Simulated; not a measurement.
Program: an electronic-structure code.

Input file:

```yaml
crystal:
  periodic: [false, false, false]
  atoms:
    - { symbol: Si, position_ang: [0.361873, -0.073414, -0.145728] }
    - { symbol: H, position_ang: [0.517275, 0.018127, 1.339518] }
    - { symbol: H, position_ang: [1.733613, -0.303862, -0.728735] }
    - { symbol: H, position_ang: [-0.18829, 1.186354, -0.724841] }
    - { symbol: "N", position_ang: [-0.808868, -1.363631, -0.475941] }
    - { symbol: H, position_ang: [-0.539167, -2.298191, -0.157409] }
    - { symbol: H, position_ang: [-1.109654, -1.430717, -1.452137] }
    - { symbol: O, position_ang: [-2.773856, 0.145371, 1.008938] }
    - { symbol: H, position_ang: [-2.27801, -0.536975, 0.485032] }
    - { symbol: H, position_ang: [0.511873, 0.026586, -0.145728] }
basis:
  gaussian: { orbitals: "6-31G*" }
hamiltonian:
  xc: pbe
  dispersion: d4
neb:
  order_check: false
  images: 5
  f_tol: 0.05
  max_iterations: 8
  spring: 20.0
  final_atoms:
    - { symbol: Si, position_ang: [-0.33066045, 0.15614955, -0.66241469] }
    - { symbol: H, position_ang: [-1.30315731, -1.22406364, 3.09190033] }
    - { symbol: H, position_ang: [1.06181839, 0.52832876, -0.25412929] }
    - { symbol: H, position_ang: [-0.64488051, 0.6917773, -2.03328057] }
    - { symbol: "N", position_ang: [-0.65784821, -1.53972354, -0.80928602] }
    - { symbol: H, position_ang: [-0.32447612, -2.21679605, -0.12402542] }
    - { symbol: H, position_ang: [-0.76051565, -1.95376912, -1.73430693] }
    - { symbol: O, position_ang: [-1.24457576, 0.8613066, 0.56130042] }
    - { symbol: H, position_ang: [-2.19407924, 0.63769283, 0.48955036] }
    - { symbol: H, position_ang: [-1.24742313, -0.7001027, 2.55329182] }
  initial_path: idpp
```

Run as:

```bash
$ dft run input.yaml --threads 1 --pin off --max-ram 2048MiB --backend cpu --events-out ev --progress --plain --runs-dir out
```

**Question.** What happens when this is run, and what is wrong with the input?

**Answer.** The last atom was typed 0.18 Å from the first. The program accepted the input, but its numbers aren't properties of this system. It did not converge within its limit.

```
WARN: NEB end point (image 0): max|allowed force component| = 3.702e3 eV/Å (the criterion of neb.relax_end_points is 1.000e-2). That is over neb.f_tol: it is no minimum, so the barrier can be far off. Relax it first
NEB end point (image 6): max|allowed force component| = 2.700e-2 eV/Å (the criterion of neb.relax_end_points is 1.000e-2)
NEB iter   1: max|band force component| = 7.994e1 eV/Å  barrier→ = 0.0000 eV  barrier← = 458.8952 eV  Δτ_max = 0.2000 Å  (777 SCF iters)
NEB iter   2: max|band force component| = 9.866e0 eV/Å  barrier→ = 0.0000 eV  barrier← = 458.8952 eV  Δτ_max = 0.2000 Å  (191 SCF iters)
NEB iter   3: max|band force component| = 7.061e0 eV/Å  barrier→ = 0.0000 eV  barrier← = 458.8952 eV  Δτ_max = 0.2000 Å  (179 SCF iters)
NEB iter   4: max|band force component| = 2.718e0 eV/Å  barrier→ = 0.0000 eV  barrier← = 458.8952 eV  Δτ_max = 0.2000 Å  (166 SCF iters)
NEB iter   5: max|band force component| = 1.909e0 eV/Å  barrier→ = 0.0000 eV  barrier← = 458.8952 eV  Δτ_max = 0.2000 Å  (149 SCF iters)
NEB iter   6: max|band force component| = 1.264e0 eV/Å  barrier→ = 0.0000 eV  barrier← = 458.8952 eV  Δτ_max = 0.1930 Å  (145 SCF iters)
NEB iter   7: max|band force component| = 1.138e0 eV/Å  barrier→ = 0.0000 eV  barrier← = 458.8952 eV  Δτ_max = 0.2000 Å  (144 SCF iters)
NEB iter   8: max|band force component| = 2.503e0 eV/Å  barrier→ = 0.0000 eV  barrier← = 458.8952 eV  Δτ_max = 0.0995 Å  (138 SCF iters)
Error: NEB band did not converge after 8 iterations: max|band force component| = 2.50e0 eV/Å (threshold 5.0e-2); raise `neb.max_iterations` in a new run, which can start from the last band evaluated (`neb.initial_path`, with `crystal.atoms` and `neb.final_atoms` set to its first and last images), …
```

Cost: the PBE-D4/6-31G* path search behind this (10 atoms in its input) lasted 87 s of wall time on one thread of Arm Neoverse V1, with a peak memory of 0.12 GiB. The host was shared, so the time is rough. The program was a development build.
